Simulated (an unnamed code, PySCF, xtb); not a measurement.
Isomers of C4H8. Gas-phase values, no solvent. One relaxed conformer stands for each flexible species; it need not be the lowest. Strings in code marks are SMILES.

Quantity: electronic energy of isomers of C4H8 relative to `C=C(C)C`, in kJ/mol.

Level 1: frozen-core CCSD(T)/cc-pVTZ // CAM-B3LYP-D3(BJ)/def2-TZVP (unnamed code)
Level 2: PBE-D3(BJ)/def2-TZVP // CAM-B3LYP-D3(BJ)/def2-TZVP (PySCF)
Level 3: frozen-core MP2/cc-pVTZ // CAM-B3LYP-D3(BJ)/def2-TZVP (unnamed code)
Level 4: GFN2-xTB (xtb)

| species | level 2 | level 3 | level 4 |
|---|---|---|---|
| `CC1CC1` | 30.78 | 28.57 | -5.65 |
| `C=CCC` (C–C–C–C torsion 120°) | 17.19 | 16.35 | 19.55 |
| `C/C=C\C` | 6.85 | 10.26 | 9.29 |
| `C1CCC1` | 32.64 | 30.63 | -26.73 |
| `C/C=C/C` | 2.90 | 5.65 | 2.89 |

Problem. What does level 1 give for each, and how far do the other levels lie from it on average?

Solution. 
- `CC1CC1`: 38.19
- `C=CCC` (C–C–C–C torsion 120°): 14.61
- `C/C=C\C`: 9.33
- `C1CCC1`: 36.02
- `C/C=C/C`: 4.70
Mean absolute difference from level 1, which has limits of its own, over these rows (drawn at random from the members that have all these levels): level 2 3.53 kJ/mol, level 3 3.73 kJ/mol, level 4 22.68 kJ/mol.
